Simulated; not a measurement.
in.yaml

```yaml
crystal:
  periodic: [false, false, false]
  atoms:
    - {symbol: Al, position_ang: [-2.041720, 0.000000, 0.000000]}
    - {symbol: H, position_ang: [-2.834644, 1.373384, 0.000000]}
    - {symbol: H, position_ang: [-2.834644, -1.373384, 0.000000]}
    - {symbol: H, position_ang: [-0.219720, 0.000000, 0.000000]}
    - {symbol: Cl, position_ang: [1.721280, 0.000000, 0.000000]}
basis:
  gaussian: {orbitals: cc-pVDZ}
magnetization: {spin_polarized: true, initial_magnetization: 1}
hamiltonian: {xc: {name: PBE}}
correlation: {method: rpa, electrons: outside_noble_gas}
```

```sh
$ dft run in.yaml --threads 1 --pin off --events-out ev --progress --plain --max-ram 2393MiB
```

Log:

```
504 factors; integrals over basis functions are off by at most 2.3e-3 eV
mean field evaluation 1: about -19156.0606 eV, gradient 1.1e1 eV
mean field evaluation 2: about -19156.0581 eV, gradient 1.1e1 eV
mean field evaluation 4: about -19156.8580 eV, gradient 4.9e0 eV
mean field evaluation 8: about -19157.0839 eV, gradient 3.4e-2 eV
mean field evaluation 16: about -19157.0839 eV, gradient 3.1e-6 eV
mean field evaluation 32: about -19155.5759 eV, gradient 9.7e-6 eV
mean field evaluation 64: about -19157.0825 eV, gradient 1.3e-1 eV
mean field -19157.08389232 eV, -704.0098479048 hartree, gradient 3.1e-6 eV, S^2 0.751909; 6 other end points of the search recorded, 0 dependent functions left out
10 core orbitals not correlated: weight in the atoms' cores, before any rotation towards them, 1.000 or more for the frozen orbitals, at most 0.000 for the correlated occupied ones
reference -19131.33509868 eV, -703.0635971920 hartree; 7, 6 occupied and 34, 35 virtual orbitals, 504 factors
Total energy: -19142.23671353 eV, -703.4642241481 hartree
```

Ran on 1 thread of Arm Neoverse N1, shared host: 11 s wall, 0.18 GiB peak host memory.
